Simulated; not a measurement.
Born–Oppenheimer molecular dynamics of F$_{2}$H$_{2}$Si (5 atoms, charge 0, multiplicity 1). It starts from a relaxed structure.

Computed with RKS PBE-D4/def2-SVP.

```yaml
ensemble: NVE (velocity Verlet)
time_step: 0.5 fs
steps_asked: 250
starting_velocities_drawn_for: 500 K
seed: 720431
```

First frame:

```xyz
5
Properties=species:S:1:pos:R:3
Si -0.012 -0.021 0.018
H 0.022 0.037 1.510
F 1.518 -0.003 -0.534
F -0.761 1.313 -0.535
H -0.704 -1.220 -0.544
```

Question: What does the run give?

Answer: The run went to its last step.

* steps done: 250
* time covered: 125 fs
* mean temperature over the second half: 245 K
* spread of the potential energy over the second half: 8.0 meV per atom
* mean potential energy of the second half above the start: 19.8 meV per atom

The conserved energy stayed within 0.16 meV per atom of its start (net change 0.1 meV per atom), so the integration is sound. Over the second half the temperature averaged 0.49 of the 500 K drawn at the start: a run that starts near a minimum puts about half its kinetic energy into the potential. A run of 0.12 ps of so small a system gives no equilibrium averages.

Question: What happens to the structure?

Answer: The same pairs are bonded in the first frame and the last. Pairs count as bonded within 1.25 times the sum of covalent radii (0.12 Å more for H–H). The details hang on the random start.

Question: How do temperature and energy run in time?

Answer: 
| time (fs) | T (K) | potential energy less start (eV) | conserved less start (meV/atom) |
| --- | --- | --- | --- |
| 0 | 500 | 0.000 | 0.00 |
| 10 | 96 | 0.157 | 0.12 |
| 20 | 316 | 0.072 | 0.09 |
| 30 | 159 | 0.132 | 0.03 |
| 40 | 337 | 0.064 | 0.09 |
| 50 | 159 | 0.133 | 0.11 |
| 60 | 445 | 0.021 | 0.01 |
| 70 | 86 | 0.161 | 0.12 |
| 80 | 299 | 0.078 | 0.09 |
| 90 | 173 | 0.127 | 0.04 |
| 100 | 344 | 0.061 | 0.10 |
| 110 | 123 | 0.147 | 0.12 |
| 120 | 473 | 0.010 | 0.00 |

Time of the run: 4.4 min on 1 thread of Arm Neoverse V1, on a shared host, peak memory 0.092 GiB.
